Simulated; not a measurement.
Program: an electronic-structure code.

Input file:

```yaml
crystal:
  periodic: [false, false, false]
  atoms:
    - { symbol: Na, position_ang: [-1.93573, -1.01859, -1.6961] }
    - { symbol: C, position_ang: [-0.43176, -0.74893, -0.00896] }
    - { symbol: Si, position_ang: [0.59125, 0.61615, 0.3064] }
    - { symbol: H, position_ang: [-0.32232, -1.59062, 0.67935] }
    - { symbol: H, position_ang: [0.48891, 1.78849, -0.59418] }
    - { symbol: H, position_ang: [1.60965, 0.95349, 1.31349] }
basis:
  gaussian: { orbitals: STO-3G }
hamiltonian:
  xc: bhlyp
  dispersion: d4
relax:
  f_tol: 0.015
  max_steps: 40
```

Launched with:

```bash
$ dft run input.yaml --threads 1 --pin off --max-ram 2048MiB --backend cpu --events-out ev --progress --plain --runs-dir out
```

Task: What happens?

Result: The program refused the input.

```
Error: YAML parse error: error: line 13 column 7: hamiltonian.xc: unknown variant `bhlyp`, expected one of `lda`, `lda-pw`, `pw92`, `pbe`, `pbesol`, `rpbe`, `revpbe`, `blyp`, `pbe0`, `revpbe0`, `b3lyp`, `b3lyp5`, `hse06`, `wpbeh`, `hiss`, `lc_wpbe`, `cam_b3lyp`, `hf`, `r2scan`, `r2scanh`, `r2scan0`, `r2scan50`
  --> <input>:13:7
   |
11 |   gaussian: { orbitals: STO-3G }
12 | hamiltonian:
13 |   xc: bhlyp
   |       ^ hamiltonian.xc: unknown variant `bhlyp`, expected one of `lda`, `lda-pw`, `pw92`, `pbe`, `pbesol`, `rpbe`, `revpbe`, `blyp`, `pbe0`, `revpbe0`, `b3lyp`, `b3lyp5`, `hse06`, `wpbeh`, `hiss`, `lc_wpbe`, `cam_b3lyp`, `hf`, `r2scan`, `r2scanh`, `r2scan0`, `r2scan50`
14 |   dispersion: d4
15 | relax:
```

The BHLYP-D4/STO-3G relaxation behind this (6 atoms in its input) lasted 0.01 s of wall time on one thread (processor not recorded). The program was a development build.
